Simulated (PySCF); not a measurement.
**CH3S− (SMILES C[S-]) at CCSDT(Q)/STO-3G**

Aim: the energy change on altering one bond length of CH3S− at CCSDT(Q)/STO-3G, from 2 runs. Input form: a Python script.

Program for the calculation: PySCF 2.14.0.

10 further runs of the same task are left out: 1 that didn't finish, 9 set aside as unsound or not needed.

## (1) Starting point

CH3S− has 5 atoms, charge -1, and is taken as a singlet. SMILES: `C[S-]`. The shape is that of a GFN2-xTB optimisation.

Bond lengths: C1–S2 1.805 Å, C1–H3 1.097 Å, C1–H4 1.096 Å, C1–H5 1.097 Å. Angles: S2–C1–H3 110.5°, S2–C1–H4 110.5°, S2–C1–H5 110.5°, H3–C1–H4 108.4°, H3–C1–H5 108.4°, H4–C1–H5 108.4°.

## (2) The energy at CCSDT(Q)/STO-3G

input.py

```python
from pyscf import gto, scf, cc

molecule = gto.M(
    atom='''
C     -0.212897     0.048812     0.115065
S      2.725911    -0.627824    -1.479485
H     -0.499247    -1.260825     1.695443
H     -1.808449    -0.142618    -1.192323
H     -0.205300     1.982474     0.861280
''',
    unit='bohr',
    basis='sto-3g',
    verbose=4,
    charge=-1,
    max_memory=1860,
)

myscf = scf.RHF(molecule)
myscf.conv_tol = 1e-10
myscf.kernel()
if not myscf.converged:
    myscf = myscf.newton().run(myscf.mo_coeff, myscf.mo_occ)

mycc = cc.CCSDT(myscf, frozen=6)
mycc.kernel()
e_bracket, e_q = mycc.ccsdt_q()
etot = mycc.e_tot + e_q
print(f'total energy: {etot:.8f} hartree')
```

On the command line:

```bash
$ OMP_NUM_THREADS=1 python input.py
```

Standard output:

```text
PySCF version 2.14.0

[INPUT] num. atoms = 5
[INPUT] num. electrons = 26
[INPUT] charge = -1
[INPUT] spin (= nelec alpha-beta = 2S) = 0
[INPUT] symmetry False subgroup None
[INPUT] Mole.unit = bohr
[INPUT] Symbol           X                Y                Z      unit          X                Y                Z       unit  Magmom
[INPUT]  1 C     -0.112660240673   0.025830198019   0.060889775775 AA   -0.212897000000   0.048812000000   0.115065000000 Bohr   0.0
[INPUT]  2 S      1.442489980196  -0.332230153269  -0.782909745898 AA    2.725911000000  -0.627824000000  -1.479485000000 Bohr   0.0
[INPUT]  3 H     -0.264190135020  -0.667199856958   0.897189798014 AA   -0.499247000000  -1.260825000000   1.695443000000 Bohr   0.0
[INPUT]  4 H     -0.956989997911  -0.075470195467  -0.630950159656 AA   -1.808449000000  -0.142618000000  -1.192323000000 Bohr   0.0
[INPUT]  5 H     -0.108640081402   1.049080062041   0.455769748221 AA   -0.205300000000   1.982474000000   0.861280000000 Bohr   0.0

nuclear repulsion = 48.2243887785367
number of shells = 11
number of NR pGTOs = 51
number of NR cGTOs = 17
basis = sto-3g
ecp = {}

******** <class 'pyscf.scf.hf.RHF'> ********
method = RHF
initial guess = minao
damping factor = 0
level_shift factor = 0
DIIS = <class 'pyscf.scf.diis.CDIIS'>
diis_start_cycle = 1
diis_space = 8
diis_damp = 0
SCF conv_tol = 1e-10
SCF conv_tol_grad = None
SCF max_cycles = 50
direct_scf = True
direct_scf_tol = 1e-13
Set gradient conv threshold to 1e-05
Initial guess from minao.
init E= -431.904939688102
  HOMO = -0.201114109746225  LUMO = 0.316545741002539  gap/eV = 14.08624
cycle= 1 E= -432.024583883676  delta_E= -0.12  |g|= 0.357  |ddm|= 2.67
  HOMO = 0.255250993797397  LUMO = 0.889423828561754  gap/eV = 17.25672
cycle= 2 E= -432.097151818408  delta_E= -0.0726  |g|= 0.106  |ddm|= 0.786
  HOMO = 0.182501770897805  LUMO = 0.893919180724838  gap/eV = 19.35865
cycle= 3 E= -432.101772644754  delta_E= -0.00462  |g|= 0.0275  |ddm|= 0.172
  HOMO = 0.169443574467904  LUMO = 0.876323203257295  gap/eV = 19.23517
cycle= 4 E= -432.10224797087  delta_E= -0.000475  |g|= 0.00526  |ddm|= 0.0654
  HOMO = 0.169815759005669  LUMO = 0.875876850222297  gap/eV = 19.21290
cycle= 5 E= -432.102272026754  delta_E= -2.41e-05  |g|= 0.000404  |ddm|= 0.021
  HOMO = 0.169720983284165  LUMO = 0.876158100025936  gap/eV = 19.22313
cycle= 6 E= -432.102272127118  delta_E= -1e-07  |g|= 3.57e-05  |ddm|= 0.00127
  HOMO = 0.169720890709941  LUMO = 0.876132341352517  gap/eV = 19.22243
cycle= 7 E= -432.102272127808  delta_E= -6.9e-10  |g|= 2.76e-06  |ddm|= 9.95e-05
  HOMO = 0.169719217916394  LUMO = 0.876133324831595  gap/eV = 19.22251
cycle= 8 E= -432.102272127812  delta_E= -3.98e-12  |g|= 2.08e-07  |ddm|= 6.36e-06
  HOMO = 0.16971924583491  LUMO = 0.876133237341077  gap/eV = 19.22250
Extra cycle  E= -432.102272127811  delta_E= 6.82e-13  |g|= 5.16e-08  |ddm|= 4.27e-07
converged SCF energy = -432.102272127811

******** <class 'pyscf.cc.rccsdt.RCCSDT'> ********
RCCSDT nocc = 7, nmo = 11
Allocating only the i<=j<=k part of the T3 amplitude in memory
frozen orbitals 6
max_cycle = 50
conv_tol = 1e-07
conv_tol_normt = 1e-06
diis with the T3 amplitude
diis_space = 6
diis_start_cycle = 0
diis_start_energy_diff = 1e+09
einsum_backend: numpy
_make_eris_incore_RCCSDT
blksize  7    blksize_oovv  4    blksize_oooo  4    blksize_vvvv  1

WARN: A large `blksize` is being used, which may cause large memory consumption
      for storing contraction intermediates. If memory is sufficient, consider using
      `pyscf.cc.rccsdt_highm.RCCSDT` instead.

Approximate memory usage estimate
    T3 memory                42.0 KB
    R3 memory                42.0 KB
    Symmetrized T3 memory    28.0 KB
    ERIs memory               114 KB
    T1-ERIs memory            114 KB
    Intermediates memory      114 KB
    Block workspace          88.0 KB
    T3 einsum buffer         88.0 KB
Total estimated memory        631 KB
Init t2, MP2 energy = -432.167351232755  E_corr(MP2) -0.065079104943
Init E_corr(RCCSDT) = -0.065079104943349
cycle =  1  E_corr(RCCSDT) = -0.079615778566  dE = -1.453667362311e-02  norm(d tamps) = 4.49410927e-02
cycle =  2  E_corr(RCCSDT) = -0.084614180764  dE = -4.998402197328e-03  norm(d tamps) = 1.72251913e-02
cycle =  3  E_corr(RCCSDT) = -0.087555848091  dE = -2.941667327261e-03  norm(d tamps) = 7.36631884e-03
cycle =  4  E_corr(RCCSDT) = -0.087816775946  dE = -2.609278546446e-04  norm(d tamps) = 1.73238432e-03
cycle =  5  E_corr(RCCSDT) = -0.087838962395  dE = -2.218644924393e-05  norm(d tamps) = 5.91945513e-04
cycle =  6  E_corr(RCCSDT) = -0.087837945402  dE =  1.016992916061e-06  norm(d tamps) = 1.05583931e-04
cycle =  7  E_corr(RCCSDT) = -0.087836836801  dE =  1.108601234104e-06  norm(d tamps) = 4.18407120e-05
cycle =  8  E_corr(RCCSDT) = -0.087836879303  dE = -4.250190771549e-08  norm(d tamps) = 1.33418524e-05
cycle =  9  E_corr(RCCSDT) = -0.087836901832  dE = -2.252883457565e-08  norm(d tamps) = 4.27809842e-06
cycle = 10  E_corr(RCCSDT) = -0.087836972250  dE = -7.041857626178e-08  norm(d tamps) = 1.27067692e-06
cycle = 11  E_corr(RCCSDT) = -0.087836962566  dE =  9.683607360422e-09  norm(d tamps) = 3.38431853e-07
RCCSDT converged
E(RCCSDT) = -432.1901090903777   E_corr = -0.08783696256649536
E_corr(same-spin) = -0.00494938617109758
E_corr(oppo-spin) = -0.0828875763953978
_make_eris_incore_RCCSDT
[Q] correction = -5.317441449834e-05    (Q) correction = -6.386975773512e-05
total energy: -432.19017296 hartree
```

Wall time 2.1 s (1 thread of Intel Xeon Platinum 8259CL at 2.50GHz (Skylake/Cascade Lake), shared host); peak memory 0.1 GiB.

## (3) The distorted shape at the same level

geometry.xyz

```xyz
5
CH3S
C      0.160090     1.273265    -1.444427
S      1.715240     0.915205    -2.288227
H     -0.264190    -0.667200     0.897190
H     -0.684240     1.171965    -2.136267
H      0.164110     2.296515    -1.049547
```

calc.py

```python
from pyscf import gto, cc

mol = gto.Mole()
mol.atom = 'geometry.xyz'
mol.charge = -1
mol.spin = 0
mol.basis = 'sto-3g'
mol.verbose = 4
mol.max_memory = 1860
mol.build()

mf = mol.RHF()
mf.conv_tol = 1e-10
mf.kernel()
if not mf.converged:
    mf = mf.newton().run(mf.mo_coeff, mf.mo_occ)

mycc = cc.CCSDT(mf, frozen=6)
mycc.kernel()
e_bracket, e_q = mycc.ccsdt_q()
energy = mycc.e_tot + e_q
print('Final energy', energy)
```

On the command line:

```bash
$ OMP_NUM_THREADS=1 python calc.py
```

Standard output:

```text
PySCF version 2.14.0

[INPUT] num. atoms = 5
[INPUT] num. electrons = 26
[INPUT] charge = -1
[INPUT] spin (= nelec alpha-beta = 2S) = 0
[INPUT] symmetry False subgroup None
[INPUT] Mole.unit = angstrom
[INPUT] Symbol           X                Y                Z      unit          X                Y                Z       unit  Magmom
[INPUT]  1 C      0.160090000000   1.273265000000  -1.444427000000 AA    0.302526255282   2.406122133994  -2.729571436927 Bohr   0.0
[INPUT]  2 S      1.715240000000   0.915205000000  -2.288227000000 AA    3.241333837899   1.729486797833  -4.324122340835 Bohr   0.0
[INPUT]  3 H     -0.264190000000  -0.667200000000   0.897190000000 AA   -0.499246744849  -1.260825270310   1.695443381699 Bohr   0.0
[INPUT]  4 H     -0.684240000000   1.171965000000  -2.136267000000 AA   -1.293026203472   2.214692877576  -4.036959558946 Bohr   0.0
[INPUT]  5 H      0.164110000000   2.296515000000  -1.049547000000 AA    0.310122954302   4.339784390956  -1.983356384859 Bohr   0.0

nuclear repulsion = 44.6433245305598
number of shells = 11
number of NR pGTOs = 51
number of NR cGTOs = 17
basis = sto-3g
ecp = {}

******** <class 'pyscf.scf.hf.RHF'> ********
method = RHF
initial guess = minao
damping factor = 0
level_shift factor = 0
DIIS = <class 'pyscf.scf.diis.CDIIS'>
diis_start_cycle = 1
diis_space = 8
diis_damp = 0
SCF conv_tol = 1e-10
SCF conv_tol_grad = None
SCF max_cycles = 50
direct_scf = True
direct_scf_tol = 1e-13
Set gradient conv threshold to 1e-05
[... 1 set-up line as earlier in the session ...]
init E= -431.464186640278
  HOMO = -0.121920091330447  LUMO = -0.0383471403647909  gap/eV = 2.27414
cycle= 1 E= -431.675685247608  delta_E= -0.211  |g|= 0.48  |ddm|=  2.7
  HOMO = 0.214371638006755  LUMO = 0.30366410214389  gap/eV = 2.42977
cycle= 2 E= -431.695746585784  delta_E= -0.0201  |g|= 0.521  |ddm|= 1.82
  HOMO = 0.164376869230979  LUMO = 0.350475072156486  gap/eV = 5.06399
cycle= 3 E= -431.807015869476  delta_E= -0.111  |g|= 0.064  |ddm|= 1.01
  HOMO = 0.185448284886035  LUMO = 0.352942751294749  gap/eV = 4.55776
cycle= 4 E= -431.80934603222  delta_E= -0.00233  |g|= 0.0432  |ddm|= 0.343
  HOMO = 0.157298854046827  LUMO = 0.357757778728739  gap/eV = 5.45477
cycle= 5 E= -431.810864435695  delta_E= -0.00152  |g|= 0.00649  |ddm|= 0.143
  HOMO = 0.161030955208578  LUMO = 0.355279003658218  gap/eV = 5.28576
cycle= 6 E= -431.810914261023  delta_E= -4.98e-05  |g|= 0.00379  |ddm|= 0.0185
  HOMO = 0.161747352683792  LUMO = 0.355819218341638  gap/eV = 5.28096
cycle= 7 E= -431.810937835313  delta_E= -2.36e-05  |g|= 0.000622  |ddm|= 0.0215
  HOMO = 0.161790415664055  LUMO = 0.355692820876685  gap/eV = 5.27635
cycle= 8 E= -431.810938362338  delta_E= -5.27e-07  |g|= 4.06e-05  |ddm|= 0.00361
  HOMO = 0.161791175494386  LUMO = 0.355688972751139  gap/eV = 5.27623
cycle= 9 E= -431.81093836411  delta_E= -1.77e-09  |g|= 1.13e-05  |ddm|= 0.000181
  HOMO = 0.161797170762384  LUMO = 0.355686543823519  gap/eV = 5.27600
cycle= 10 E= -431.810938364251  delta_E= -1.42e-10  |g|= 4.19e-06  |ddm|= 4.75e-05
  HOMO = 0.161796826251334  LUMO = 0.355686762437427  gap/eV = 5.27601
cycle= 11 E= -431.810938364282  delta_E= -3.01e-11  |g|= 1.38e-06  |ddm|= 2.12e-05
  HOMO = 0.16179715253139  LUMO = 0.35568663320215  gap/eV = 5.27600
Extra cycle  E= -431.810938364283  delta_E= -1.14e-12  |g|= 8.31e-07  |ddm|= 3.82e-06
converged SCF energy = -431.810938364283

******** <class 'pyscf.cc.rccsdt.RCCSDT'> ********
RCCSDT nocc = 7, nmo = 11
Allocating only the i<=j<=k part of the T3 amplitude in memory
frozen orbitals 6
max_cycle = 50
conv_tol = 1e-07
conv_tol_normt = 1e-06
diis with the T3 amplitude
diis_space = 6
diis_start_cycle = 0
diis_start_energy_diff = 1e+09
einsum_backend: numpy
_make_eris_incore_RCCSDT
blksize  7    blksize_oovv  4    blksize_oooo  4    blksize_vvvv  1

WARN: A large `blksize` is being used, which may cause large memory consumption
      for storing contraction intermediates. If memory is sufficient, consider using
      `pyscf.cc.rccsdt_highm.RCCSDT` instead.

Approximate memory usage estimate
    T3 memory                42.0 KB
    R3 memory                42.0 KB
    Symmetrized T3 memory    28.0 KB
    ERIs memory               114 KB
    T1-ERIs memory            114 KB
    Intermediates memory      114 KB
    Block workspace          88.0 KB
    T3 einsum buffer         88.0 KB
Total estimated memory        631 KB
Init t2, MP2 energy = -431.984052851293  E_corr(MP2) -0.173114487010
Init E_corr(RCCSDT) = -0.173114487009991
cycle =  1  E_corr(RCCSDT) = -0.140072710950  dE =  3.304177606025e-02  norm(d tamps) = 3.48375192e-01
cycle =  2  E_corr(RCCSDT) = -0.229508162848  dE = -8.943545189869e-02  norm(d tamps) = 5.66175209e-01
cycle =  3  E_corr(RCCSDT) = -0.186430953294  dE =  4.307720955451e-02  norm(d tamps) = 9.60827653e-01
cycle =  4  E_corr(RCCSDT) = -0.161800906436  dE =  2.463004685794e-02  norm(d tamps) = 1.66208733e-01
cycle =  5  E_corr(RCCSDT) = -0.208039724802  dE = -4.623881836600e-02  norm(d tamps) = 2.63164623e-01
cycle =  6  E_corr(RCCSDT) = -0.212721057789  dE = -4.681332987224e-03  norm(d tamps) = 1.44059425e-01
cycle =  7  E_corr(RCCSDT) = -0.217601348242  dE = -4.880290452572e-03  norm(d tamps) = 4.75440898e-02
cycle =  8  E_corr(RCCSDT) = -0.220039452227  dE = -2.438103985102e-03  norm(d tamps) = 2.05374920e-02
cycle =  9  E_corr(RCCSDT) = -0.219808590036  dE =  2.308621913776e-04  norm(d tamps) = 1.71859321e-03
cycle = 10  E_corr(RCCSDT) = -0.219866832827  dE = -5.824279145164e-05  norm(d tamps) = 2.46691165e-03
cycle = 11  E_corr(RCCSDT) = -0.219886913273  dE = -2.008044594243e-05  norm(d tamps) = 3.27270674e-04
cycle = 12  E_corr(RCCSDT) = -0.219894548658  dE = -7.635385054411e-06  norm(d tamps) = 1.43646710e-04
cycle = 13  E_corr(RCCSDT) = -0.219902392396  dE = -7.843737725444e-06  norm(d tamps) = 7.83877637e-05
cycle = 14  E_corr(RCCSDT) = -0.219899429278  dE =  2.963117232857e-06  norm(d tamps) = 3.27256297e-05
cycle = 15  E_corr(RCCSDT) = -0.219899430715  dE = -1.436232466290e-09  norm(d tamps) = 2.25210916e-05
cycle = 16  E_corr(RCCSDT) = -0.219899697224  dE = -2.665093909449e-07  norm(d tamps) = 1.20814083e-05
cycle = 17  E_corr(RCCSDT) = -0.219899108886  dE =  5.883385013894e-07  norm(d tamps) = 6.28306340e-06
cycle = 18  E_corr(RCCSDT) = -0.219899272574  dE = -1.636885439416e-07  norm(d tamps) = 2.52258716e-06
cycle = 19  E_corr(RCCSDT) = -0.219899223896  dE =  4.867794056729e-08  norm(d tamps) = 2.04798201e-06
cycle = 20  E_corr(RCCSDT) = -0.219899343123  dE = -1.192264804661e-07  norm(d tamps) = 1.15786319e-06
cycle = 21  E_corr(RCCSDT) = -0.219899341614  dE =  1.508761143798e-09  norm(d tamps) = 5.01756796e-07
RCCSDT converged
E(RCCSDT) = -432.0308377058966   E_corr = -0.2198993416138904
E_corr(same-spin) = -0.0148873793665643
E_corr(oppo-spin) = -0.205011962247326
_make_eris_incore_RCCSDT
[Q] correction = -1.166680836191e-04    (Q) correction = -7.078425210849e-04
Final energy -432.0315455484177
```

Run time: 2.7 s. Hardware: 1 thread of Intel Xeon Platinum 8259CL at 2.50GHz (Skylake/Cascade Lake), shared host; peak memory 0.12 GiB.

## (4) What came out

At CCSDT(Q)/STO-3G, 6 core orbitals frozen:

| quantity | value |
| --- | --- |
| first shape: total energy | -432.19017 Eh |
| first shape: HOMO energy (Hartree–Fock orbitals) | 4.62 eV |
| first shape: LUMO energy (Hartree–Fock orbitals) | 23.84 eV |
| first shape: HOMO–LUMO gap (to an unbound level, set by the basis) | 19.22 eV |
| first shape: correlation energy (6 core orbitals frozen) | -87.9 mEh |
| first shape: T1 diagnostic | 0.005 |
| distorted shape: total energy | -432.03155 Eh |
| distorted shape: HOMO energy (Hartree–Fock orbitals) | 4.40 eV |
| distorted shape: LUMO energy (Hartree–Fock orbitals) | 9.68 eV |
| distorted shape: HOMO–LUMO gap (to an unbound level, set by the basis) | 5.28 eV |
| distorted shape: correlation energy (6 core orbitals frozen) | -220.6 mEh |
| distorted shape: T1 diagnostic | 0.131 |
| energy change with the C1–H3 bond stretched from 1.097 to 3.071 Å | 4.316 eV |

With the C1–H3 bond stretched from 1.097 to 3.071 Å the energy rises by 4.32 eV (416 kJ/mol). The first shape isn't relaxed at this level, so the change isn't measured from a minimum. The minimal basis adds a large error of its own. Mulliken charges (first shape) of the mean-field density run from -0.63 on S2 to -0.03 on H4. The HOMO (first shape) lies at positive energy, 4.62 eV: the electron is unbound at this level or held by a compact basis; values depend on the basis. The T1 diagnostic (distorted shape) of 0.131 is above the customary mark for such species, so a single reference may not serve. Mulliken charges (distorted shape) of the mean-field density run from -0.57 on H3 to -0.00 on H4; they depend strongly on the basis. The HOMO (distorted shape) lies at positive energy, 4.40 eV: the electron is unbound at this level or held by a compact basis; values depend on the basis.
